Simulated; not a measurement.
Correlation energies of `C=CNCF` by basis set

Z-matrix (Å, degrees):
```
C
F 1 1.399
N 1 1.398 2 113.4
H 1 1.093 2 106.4 3 -120.8
H 1 1.091 2 106.5 3 121.0
C 3 1.385 1 122.3 2 -72.4
H 3 1.005 1 116.7 2 82.0
C 6 1.331 3 126.9 1 -0.3
H 6 1.086 3 112.9 1 -177.8
H 8 1.081 6 119.5 3 -174.8
H 8 1.082 6 122.8 3 5.9
```

Charge 0, multiplicity 1. The structure was optimised at the PBE0-D4/def2-TZVP level. It is one conformer, not always the lowest. Frozen core, restricted reference. CBS rows extrapolate triple and quadruple zeta; past MP2 they add the triple-zeta difference.

```tsv
basis	HF (Eh)	MP2 corr.	CCSD corr.	(T)	CCSD(T) total
def2-TZVPP	?	-0.95396	-0.98562	?	?
def2-QZVPP	?	?	–	–	–
CBS(def2)	-271.08291	-1.07801	-1.10968	as TZ	-272.23147
```

(1) Fill in the withheld values. (An estimate is asked.)

Answers

(1) The calculation gave: def2-TZVPP HF (Eh): -271.06882; def2-TZVPP (T): -0.03888; def2-TZVPP CCSD(T) total: -272.09332; def2-QZVPP HF (Eh): -271.08120; def2-QZVPP MP2 corr.: -1.02522.

Wall times of runs on this molecule (11 atoms): PBE0-D4/def2-TZVPP single point, 1.9 s; MP2/def2-QZVPP single point, 16 s; PBE0-D4/def2-TZVP relaxation, 19 s; CCSD(T)/def2-TZVPP single point, 1.9 min. They ran on 4 threads of Arm Neoverse V2. The hosts were shared, so the times are rough. The program was a development build.
